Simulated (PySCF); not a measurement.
Molecule: 1,2-hexadiene (SMILES C=C=CCCC).

Atom-mapped SMILES (the numbers label the heavy atoms): `[CH2:1]=[C:2]=[CH:3][CH2:4][CH2:5][CH3:6]`. Each H is labelled by its parent atom.

Geometry PBE0-D3(BJ)/def2-SVP throughout; GIAO in PySCF 2.14.0 with density-fitted response routines, gas phase, one conformer, non-relativistic; equivalent atoms averaged; functional PBE0.

**Question.** How do the shifts δ (against TMS at the same level) depend on the basis set? (a selection of nuclei; ppm; last column core-seconds on 1 thread of an x86-64 server CPU, shared host)

**Answer.** 
```
    basis set  functions     C2    C3    C1    C4    C5    C6  H(C3)  H(C1)  H(C5)  core-s
       STO-3G         40  176.7  84.1  76.6  30.0  26.3  20.3   4.56   4.51   0.88     2.4
        6-31G         74  205.1  88.5  73.1  33.4  25.9  16.5   5.27   4.79   1.57     4.7
       6-31G*        104  201.3  87.5  72.1  32.6  25.5  15.9   5.10   4.50   1.47     6.8
     def2-SVP        134  209.3  90.1  73.3  33.0  25.7  15.5   5.05   4.59   1.17     9.2
     pcSseg-1        152  223.3  96.7  78.4  36.0  27.9  16.4   5.28   4.88   1.24      15
6-311+G(2d,p)        222  219.7  94.9  75.6  35.5  27.9  15.5   5.30   4.77   1.33      19
    def2-TZVP        246  221.1  95.8  76.1  36.4  28.7  16.3   5.30   4.78   1.35      24
```

**Question.** Which nucleus among those listed moves most, in ppm?

**Answer.** C2 (central carbon of an allene): from 176.7 ppm with STO-3G to 223.3 ppm with pcSseg-1. The smallest spread is 0.38 ppm, at H(C1). Proton shifts span only some 12 ppm, so a few tenths of a ppm matter as much there as several ppm in carbon.

**Question.** Taking the largest basis, def2-TZVP (246 functions), as the yardstick, rank the others by their worst heavy-atom deviation.

**Answer.** 6-311+G(2d,p) 1.4 ppm (222 functions), pcSseg-1 2.3 ppm (152 functions), def2-SVP 11.8 ppm (134 functions), 6-31G 16.0 ppm (74 functions), 6-31G* 19.9 ppm (104 functions), STO-3G 44.4 ppm (40 functions).

A small basis that lands close on one nucleus may do so by chance; judge by the trend and by all nuclei.
